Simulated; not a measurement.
# Scandium, hcp: HSE06 after PBE

How do the levels change when part of the exchange is made exact, and what does it cost? Spin polarisation is left out. The cell comes from an earlier PBE relaxation. Exact exchange is dear, so the k-mesh is coarse, and PBE is run on the same mesh for comparison.

Computed with an electronic-structure code (DFT, plane waves (420 eV) with PBE-made PAW files, scalar-relativistic; functionals as named at each step, unless a step says otherwise).

## Step 1: The system as given

It takes space group P6_3/mmc (No. 194, hexagonal). Conventional cell: a = 3.319 Å, b = 3.319 Å, c = 5.184 Å, α = 90.00°, β = 90.00°, γ = 120.00°. Around Sc (site symmetry -6m2) lie 12 Sc at 3.22 to 3.32 Å.

As a file:

```
Sc
1.0
     3.31936    0.00000    0.00000
    -1.65968    2.87465    0.00000
     0.00000    0.00000    5.18426
Sc
2
Direct
  0.33333 0.66667 0.25000
  0.66667 0.33333 0.75000
```

## Step 2: PBE on the coarse mesh

The run with PBE.

input.yaml

```yaml
crystal:
  lattice:
    - [3.3193628933, 0.0, 0.0]
    - [-1.6596814467, 2.87465259, 0.0]
    - [0.0, 0.0, 5.1842605001]
  atoms:
    - { symbol: Sc, position: [0.3333333333, 0.6666666667, 0.25] }
    - { symbol: Sc, position: [0.6666666667, 0.3333333333, 0.75] }
hamiltonian:
  xc: pbe
  pseudopotentials:
    kind: paw
    paw:
      Sc: "pseudopotentials/Sc.paw"
basis:
  ecutwfc: 420
  fft_grid_basis: typed
kpoints:
  mp_grid: { grid: [6, 6, 3], shift: [0, 0, 0] }
magnetization:
  spin_polarized: false
scf:
  occupations: { method: fermi_dirac, width: 0.1 }
```

Log, shortened:

```text
Warning: RAYON_NUM_THREADS=4 ignored (pool sized by the plan → 4); use --threads N
[...]
Pseudopotentials: kind: paw
Pseudopotential: Sc, paw, valence charge 11, recommended cutoff 420 eV (normal), <dir>
Functional definition: PBE
[...]
Crystal: 2 atoms, lattice volume = 49.468 Å³
Basis set: ecut = 420 eV, 977 PW (Γ)
Bands: 15, of which v1, the nominal top of the filled ones, is band 11 counted from 1 (10 counted from 0)
Symmetry: 24 space group operations
Space group: P63/mmc (ITA 194), of the structure as read, at distance tolerance 3.7e-5 Å
k-points: 14 of 108
[...]
SCF iter   1: F=—  HF=-4271.675648 eV  |F-HF|=—  |Δ(HF+E_count)|=         —  Δρ=1.54e-3  dr2=8.24e-4  ethr=1.77e-3  ⟨swp⟩=3.1  Hψ=850  notcnv=0
[...]
SCF iter   6: F=-4271.675146 eV  HF=-4271.675146 eV  |F-HF|=6.28e-11  |Δ(HF+E_count)|=   4.34e-9  Δρ=7.66e-7  dr2=2.05e-10  ethr=2.36e-11  ⟨swp⟩=1.0  Hψ=640  notcnv=0
[...]
SCF converged after 6 iterations
Free energy (F): -4271.675146 eV
[...]
E sigma→0 (E₀):  -4271.608398 eV
Entropy (-TS):   -0.133495 eV (-66.748 meV/atom)
Fermi energy:    9.212130 eV
[...]
```

Run time: 0.28 s. Hardware: 4 threads of an x86-64 CPU, shared host; peak memory 0.34 GiB.

## Step 3: HSE06, coarse mesh

The run with HSE06.

input.yaml: that of step 2 with these lines changed.

```diff
@@ -9,3 +9,3 @@
 hamiltonian:
-  xc: pbe
+  xc: hse06
   pseudopotentials:
```

Log, shortened:

```text
Warning: RAYON_NUM_THREADS=4 ignored (pool sized by the plan → 4); use --threads N
[...]
[... 2 set-up lines as earlier in the session ...]
Functional definition: HSE06
[...]
Crystal: 2 atoms, lattice volume = 49.468 Å³
Basis set: ecut = 420 eV, 977 PW (Γ)
Bands: 15, of which v1, the nominal top of the filled ones, is band 11 counted from 1 (10 counted from 0)
[... 2 set-up lines as earlier in the session ...]
k-points: 14 of 108
[...]
SCF iter   1: F=—  HF=-4271.675119 eV  |F-HF|=—  |Δ(HF+E_count)|=         —  Δρ=1.66e-3  dr2=1.01e-3  ethr=1.77e-3  ⟨swp⟩=5.1  Hψ=843  notcnv=0
[...]
Frozen-core exchange: fock
[...]
SCF 2 stopped early in 6 iterations: F = -4271.840192 eV  dr2 = 2.80e-5
hybrid outer 1: dexx = +5.381e-2 eV, tail = 1.21e-4 eV
[...]
Frozen-core exchange: fock
[...]
SCF iter   6: F=-4271.840089 eV  HF=-4271.840089 eV  |F-HF|=2.44e-10  |Δ(HF+E_count)|=   4.18e-8  Δρ=9.69e-7  dr2=5.64e-8  ethr=5.43e-11  ⟨swp⟩=4.0  Hψ=584  notcnv=0
[...]
hybrid outer 2: dexx = +2.556e-5 eV, tail = 1.66e-7 eV, Δε = 1.56e-2 eV (about 5.59e-4 eV left of the loop's levels)
hybrid SCF converged: 2 outer / 12 inner (+6 warm-up), last move |dexx| = 2.56e-5 eV, tail = 1.66e-7 eV
Stability not checked: this state was not tested for a lower state beside it, because the functional holds exact exchange (a hybrid, or Hartree-Fock), whose exchange loop this test does not read (fock_operator; see scf.lower_state_search)
Free energy (F): -4271.840090 eV
Frozen-core exchange: fock
[...]
E sigma→0 (E₀):  -4271.787488 eV
Entropy (-TS):   -0.105205 eV (-52.602 meV/atom)
Fermi energy:    9.281525 eV
[...]
--- Band table (eV; the first three rows and the last of 14) ---
  k-point 0: bands = ["-44.6232", "-44.5501", "-21.8676", "-21.4898", "-21.4898", "-21.4258", "-21.4258", "-21.4147", "3.0526", "7.4290", "9.5648", "11.6113", "11.6113", "11.9017", "12.1166"]
[...]
```

It took 3.2 s on 4 threads of an x86-64 CPU, shared host; peak memory 0.96 GiB.

## Step 4: Side by side

```tsv
functional	gap on the mesh	Fermi energy (eV)	SCF cycles	exchange loops	CPU time
PBE	none (levels filled in part)	9.212	6	-	0.52 s
HSE06	none (levels filled in part)	9.282	18	2	9.6 s
```

## Step 5: Outcome

| quantity | value |
| --- | --- |
| PBE: gap | none (levels filled in part) |
| HSE06: gap | none (levels filled in part) |
| HSE06: SCF cycles, exchange loops | 18, 2 |
| HSE06: CPU time over that of PBE | 18 |

Neither PBE nor HSE06 shows a clean gap on this mesh. HSE06 cost 18 times the CPU time of PBE. The exchange operator of HSE06 was renewed in 2 outer loops. The total energies in the logs cannot be compared from one functional to another.
